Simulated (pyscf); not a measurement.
Structures and frequencies: ωB97X-D3(BJ)/def2-SVP in PySCF.

**Question.** Estimate by transition-state theory the rate constant of H₂N–GaH–Cl + hydrogen (H₂) -> Cl–GaH₂ + ammonia (NH₃) (singlet surface; Ga–N, H–H broken, Ga–H, H–N formed) at 900 K, with ωB97M-D3(BJ)/def2-TZVP energies (ideal gas, 1 atm, RRHO with modes under 100 cm⁻¹ raised to 100, one conformer, R ln 2 for chiral ones without a mode under 150 cm⁻¹; no tunnelling).

**Answer.** The electronic barrier is 23.6 kcal/mol and the thermal terms add +29.1, so ΔG‡ = 52.7 kcal/mol. With k_BT/h = 1.88e+13 s⁻¹ and RT = 1.788 kcal/mol, and a volume of 1.23e-19 cm³ per molecule at 1 atm, k = 3.8e-19 cm³ molecule⁻¹ s⁻¹. Wigner's tunnelling factor for 1379i cm⁻¹ would be 1.20. A shift of 1 kcal/mol in the barrier changes k by a factor 1.7. On the product side the descent ends in an adduct with a Ga–N contact, 28.0 kcal/mol under the separated species and 43.6 kcal/mol under the saddle at ωB97X-D3(BJ)/def2-TZVP. What is counted as broken (Ga–N) persists as a longer contact in the product adduct; parting that adduct is a step of its own. At the saddle there is also a short Ga–H contact that neither side keeps. One saddle was located; it need not be the lowest between these sides. Elements up to Kr have no core potential and no relativistic terms here.
